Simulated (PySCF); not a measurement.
ZnS (singlet state).
SMILES: `[S]=[Zn]`

The closed-shell ground state was solved at several levels (PySCF, density fitting, gas phase, non-relativistic). Isolated species at its PBE0-D3(BJ)/def2-SVP geometry, gas phase.

| level | basis functions | total energy (Eh) | HOMO (eV) | LUMO (eV) | gap (eV) | dipole (D) |
| --- | --- | --- | --- | --- | --- | --- |
| PBE0/6-31G* | 52 | -2176.8014 | -6.32 | -3.96 | 2.36 | 5.99 |
| PBE/def2-SVPD | 61 | -2176.7357 | -5.48 | -4.92 | 0.56 | 5.34 |
| LC-wPBE/def2-SVPD | 61 | -2176.8042 | -8.93 | -2.22 | 6.71 | 6.78 |
| wB97X-D/def2-SVPD | 61 | -2177.2199 | -8.29 | -2.62 | 5.67 | 6.08 |
| PBE0/pcSseg-2 | 116 | -2177.2146 | -6.38 | -4.00 | 2.38 | 6.09 |
| CAM-B3LYP/def2-SVPD | 61 | -2177.2890 | -7.75 | -3.34 | 4.41 | 5.96 |
| PBE0/aug-cc-pVTZ | 143 | -2177.2217 | -6.51 | -4.16 | 2.35 | 5.69 |
| PBE0/pcSseg-1 | 69 | -2176.9430 | -6.12 | -3.85 | 2.27 | 6.24 |

(1) Estimate the row for PBE0/def2-SVPD, a basis of 61 functions; the other rows only guide the guess.

(2) Over all these levels, which gives the widest orbital gap and which the narrowest?

(3) How much does the basis alone move the frontier levels among the 5 PBE0 rows (the withheld one included)?

(4) How far do the dipole and the HOMO energy spread over the levels?

Answers

(1) Total energy -2176.7877 Eh, HOMO -6.47 eV, LUMO -4.17 eV, gap 2.30 eV, dipole 5.99 D.

(2) LC-wPBE/def2-SVPD (range-separated hybrid) has the widest, 6.71 eV, and PBE/def2-SVPD (GGA) the narrowest, 0.56 eV. The two share the basis. From the narrowest to the widest the HOMO moves by -3.45 eV and the LUMO by +2.70 eV.

(3) The HOMO by 0.39 eV and the LUMO by 0.32 eV. By rising basis size (HOMO, LUMO in eV): 6-31G* -6.32, -3.96; def2-SVPD -6.47, -4.17; pcSseg-1 -6.12, -3.85; pcSseg-2 -6.38, -4.00; aug-cc-pVTZ -6.51, -4.16.

(4) The dipole runs from 5.34 to 6.78 D (mean 6.02 D) and the HOMO from -8.93 to -5.48 eV.

The pairwise dispersion term of wB97X-D wasn't added to the energies; at a given geometry it leaves orbitals and properties as they are.

Time and hardware: 9 timed runs behind this (inputs of 2 atoms) took 1.2 to 8.1 s of wall time each (median 3.9 s), on one thread of Arm Neoverse N1 (where recorded). Of these: TDDFT PBE0/6-31G*, 1.2 s; PBE0/pcSseg-2 NMR shielding, 3.3 s; TDDFT PBE0/def2-SVPD, 3.4 s; TDDFT CAM-B3LYP/def2-SVPD, 4.3 s; TDDFT PBE/def2-SVPD, 4.7 s; TDDFT PBE0/aug-cc-pVTZ, 8.1 s. The times give a sense of scale, and aren't a controlled comparison. Some hosts were shared, so the times are rough.
